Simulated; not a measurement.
Born–Oppenheimer molecular dynamics of BF$_{2}$ (3 atoms, charge 0, multiplicity 2). It starts from a relaxed structure.

Computed with an electronic-structure code, UKS PBE0/def2-SVP.

```
ensemble        : NVT, Nosé–Hoover chain
time step       : 1 fs
steps asked     : 300
set temperature : 2000 K
thermostat      : time constant 100 fs, chain length 3 (defaults)
seed            : 596956
```

Frames 2 fs apart, positions in Å.

Velocities at 110.0 fs (Å/ps):

```
F -1.21 4.71 -0.12
B -4.65 -4.43 -3.07
F 3.86 -2.19 1.86
```

```xyz
3
Properties=species:S:1:pos:R:3 time_fs=110.0 energy_less_start_eV=0.288 T=576
F 0.590 -1.116 0.194
B 0.225 0.193 0.146
F -0.850 0.837 -0.369
3
Properties=species:S:1:pos:R:3 time_fs=112.0 energy_less_start_eV=0.242 T=950
F 0.586 -1.105 0.193
B 0.216 0.184 0.140
F -0.841 0.831 -0.365
3
Properties=species:S:1:pos:R:3 time_fs=114.0 energy_less_start_eV=0.208 T=1248
F 0.580 -1.090 0.191
B 0.209 0.176 0.135
F -0.830 0.821 -0.360
3
Properties=species:S:1:pos:R:3 time_fs=116.0 energy_less_start_eV=0.195 T=1394
F 0.570 -1.074 0.188
B 0.205 0.171 0.133
F -0.818 0.807 -0.355
3
Properties=species:S:1:pos:R:3 time_fs=118.0 energy_less_start_eV=0.194 T=1451
F 0.559 -1.059 0.183
B 0.206 0.171 0.133
F -0.808 0.792 -0.351
3
Properties=species:S:1:pos:R:3 time_fs=120.0 energy_less_start_eV=0.181 T=1604
F 0.546 -1.046 0.178
B 0.215 0.178 0.139
F -0.799 0.776 -0.348
3
Properties=species:S:1:pos:R:3 time_fs=122.0 energy_less_start_eV=0.135 T=2024
F 0.532 -1.037 0.171
B 0.230 0.192 0.149
F -0.794 0.759 -0.347
3
Properties=species:S:1:pos:R:3 time_fs=124.0 energy_less_start_eV=0.064 T=2652
F 0.517 -1.033 0.164
B 0.252 0.214 0.163
F -0.792 0.742 -0.348
3
Properties=species:S:1:pos:R:3 time_fs=126.0 energy_less_start_eV=0.013 T=3142
F 0.503 -1.031 0.156
B 0.278 0.240 0.181
F -0.793 0.726 -0.351
3
Properties=species:S:1:pos:R:3 time_fs=128.0 energy_less_start_eV=0.032 T=3114
F 0.489 -1.032 0.148
B 0.307 0.269 0.200
F -0.795 0.710 -0.354
3
Properties=species:S:1:pos:R:3 time_fs=130.0 energy_less_start_eV=0.127 T=2486
F 0.475 -1.032 0.141
B 0.335 0.295 0.218
F -0.797 0.694 -0.357
3
Properties=species:S:1:pos:R:3 time_fs=132.0 energy_less_start_eV=0.256 T=1565
F 0.463 -1.029 0.134
B 0.357 0.317 0.233
F -0.798 0.680 -0.358
```

Of the whole run (300 fs, mean temperature of the second half 3634 K): The conserved energy stayed within 3.2 meV per atom of its start (net change 1.5 meV per atom), so the integration is sound. The mean temperature of the second half is 82 % above the set value. A run of 0.3 ps of so small a system gives no equilibrium averages.

The run took 5.6 min on 1 thread of Arm Neoverse V1, on a shared host, peak memory 0.094 GiB.
